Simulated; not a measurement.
For Si3N4 (P31c, No. 159), PBEsol (plane waves, PAW) gives:

```
Property                             Value
---------------------------------  -------
electronic dielectric constant ε∞     4.33
Voigt–Reuss–Hill shear modulus     130 GPa
```

Task: What does r²SCAN (PAW) give for the same quantities?

Result: 
- high-frequency dielectric constant: 4.02 (decreases by 7.2 %)
- Voigt–Reuss–Hill shear modulus: 145 GPa (grows by 12 %)

Changes are worked out from the printed values.

Unless a cell is named, each level is at its own relaxed cell.

Caveats: the relaxation kept the start's symmetry, but the phonons at Γ show no imaginary mode and the cell is mechanically stable (PBEsol, r²SCAN). The program's density-functional and Hartree–Fock values are scalar-relativistic unless marked +SOC, with PAW data made under PBE.
